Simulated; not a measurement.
The gradient vanishes at this geometry of CH2O.

```xyz
4

C     -0.0546     0.0069    -0.2139
O      1.2035    -0.1347     0.0697
H     -0.6770    -0.8538     0.0686
H     -0.4719     0.9816     0.0756
```
Charge 0, spin multiplicity 3.

Question: A frequency calculation with PBE0/def2-TZVP, unrestricted follows. What does it show?

Answer: Minimum. Modes (cm⁻¹): 744, 863, 1289, 1314, 2965, 3065. At this level the state lies 66.0 kcal/mol above the end found at multiplicity 1. At this point <S²> = 2.01.
